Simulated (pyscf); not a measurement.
Optimised with ωB97X-D3(BJ)/def2-SVP in PySCF. Correlated levels are frozen-core, on RHF or UHF. ΔMP2 is the change of the MP2 total energy from the triple- to the quadruple-zeta basis.

Problem. For H₃C–In (SMILES [CH3][In]) [singlet] + HCl (SMILES Cl) -> Cl–In (SMILES [Cl][In]) [singlet] + CH₄ (SMILES C), a four-centre exchange (singlet surface; C–In, Cl–H broken, Cl–In, C–H formed), PBE/def2-TZVP gives ΔE‡ = -0.28 eV and ΔE = -2.42 eV (zero: the separated reactants). In which direction and how far do B3LYP-D3(BJ)/def2-TZVP, PBE0-D3(BJ)/def2-TZVP, CCSD(T)/def2-TZVPP + ΔMP2(QZVPP) move these?

Solution. B3LYP-D3(BJ): ΔE‡ = -0.18 eV, ΔE = -2.48 eV; PBE0-D3(BJ): ΔE‡ = -0.23 eV, ΔE = -2.42 eV; CCSD(T): ΔE‡ = -0.07 eV, ΔE = -2.35 eV. PBE's barrier lies under all of them, by 0.05 to 0.21 eV. Its reaction energy lies among theirs. On the reactant side the descent ends in a complex, 0.21 eV under the separated species and 0.04 eV under the saddle at ωB97X-D3(BJ)/def2-TZVP. At B3LYP-D3(BJ), PBE0-D3(BJ), CCSD(T) the saddle lies under the separated reactants, which points to a path from their complex (located at ωB97X-D3(BJ) alone). At PBE too this geometry lies under the separated reactants, which by itself doesn't rule out a barrier from the complex; PBE's own saddle and complex were not located. At ωB97X-D3(BJ)/def2-TZVP the barrier from the zero used here is -0.16 eV. One saddle was located; it need not be the lowest between these sides. The CCSD(T) − MP2 part came from the unnamed code, without density fitting, on the same reference. The frozen core leaves the outer d or s,p core shells of the metals and heavy elements correlated in the MP2 and CC values, and def2-TZVPP describes them poorly, which can shift differences by a few kcal/mol. Elements past Kr carry the def2 core potentials, without spin-orbit coupling.
